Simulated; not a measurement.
A made-up structure of C3H5O (charge +1), closed shell:

C1  (-0.445, 0.290, -1.213)
C2  (0.406, 0.188, 2.291)
C3  (0.383, -0.098, 1.100)
O4  (0.460, -0.287, -0.158)
H5  (0.174, 0.853, -1.914)
H6  (-0.919, -0.533, -1.750)
H7  (-1.205, 0.941, -0.790)
H8  (1.179, -0.885, -0.414)
H9  (-0.168, -0.436, 2.927)
(Å)

It is relaxed with PBE-D4/def2-SVP and then PBE0-D4/def2-TZVP. Atoms count as bonded within 1.22 times the sum of their covalent radii (H–H: 0.88 Å). The end point is not checked to be a true minimum.

Task: Does its bonding change? (A judgement: the text doesn't fix the answer.)

Result: The calculation gives: No: no bond forms or breaks.

Where it ends: The first stage lowers the energy by 1.13 eV in 12 steps. It ends as C₃H₅O ([CH][C][OH][CH3]), total charge +1:
```xyz
9
angstrom
C -0.4395 0.3028 -1.2401
C 0.0546 -0.2612 2.1780
C 0.3606 -0.1517 1.0346
O 0.6832 0.0221 -0.2562
H 0.0686 0.4930 -2.1817
H -1.0797 -0.5756 -1.2490
H -0.9230 1.1878 -0.8379
H 1.3487 -0.6182 -0.5779
H -0.2079 -0.3666 3.2092
```

Labels in which every atom is bracketed show which atoms are joined, not bond orders.

For scale, one of the runs: PBE0-D4/def2-TZVP relaxation, 154 basis functions, launched by `dft run in.yaml --threads 2 --pin off --events-out ev --progress --plain --max-ram 4352MiB`. The run took about 18 s on 2 CPU threads of an Arm Neoverse V2 (shared host).
